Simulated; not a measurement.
# Abstraction of F: AlHF2 + MgH → AlHF + MgHF

Species: AlHF2 `[F][AlH][F]`, singlet; MgH, doublet; AlHF `[F][AlH]`, doublet; MgHF `[F][MgH]`, singlet. A radical takes F: the energy is the difference in strength between the Al–F bond broken and the Mg–F bond made.

Shapes, held fixed at every level: PBE0-D4/def2-TZVP. Programs: an electronic-structure code. The zero-point and thermal change to 298 K, harmonic and unscaled (PBE0-D4/def2-TZVP), is -2.0 kJ/mol.

```csv
level,kind,ΔH(298 K) (kJ/mol),less CCSD(T)/def2-TZVPP,core time (sum over the molecules)
HF/def2-SVP,Hartree–Fock,+69.7,-4.0,–
SPW92/def2-TZVPP,LDA,+69.6,-4.1,4.1 s
r2SCAN-D4/def2-TZVPP,meta-GGA,+65.2,-8.5,13 s
BHLYP-D4/def2-TZVPP,global hybrid,+72.7,-1.0,6 s
PBE0-D4/def2-TZVPP,global hybrid,+66.9,-6.8,6.3 s
r2SCAN0-D4/def2-TZVPP,global hybrid,+69.3,-4.4,11 s
CCSD(T)/def2-SVP,coupled cluster or CI,+63.1,-10.6,4.9 s
CCSD(T)/def2-TZVPP,coupled cluster or CI,+73.7,0.0,24 s
```

The highest level, CCSD(T)/def2-TZVPP, gives ΔH(298 K) = +73.7 kJ/mol; the levels span +63.1 to +73.7. The column of differences is taken from that level and isn't an error. No measured value is set beside it here. Open shells run unrestricted. Outer-core shells of Mg are correlated, in sets that cover them unevenly. Core time is wall time times threads, on shared x86 and Arm servers, and rough.

Time and hardware: 32 timed runs behind this (inputs of 2 to 4 atoms) took 0.25 to 21 s of wall time each (median 0.96 s), on 2 threads of AMD EPYC 7R13 (where recorded). Some hosts were shared with other jobs. The program was a development build.
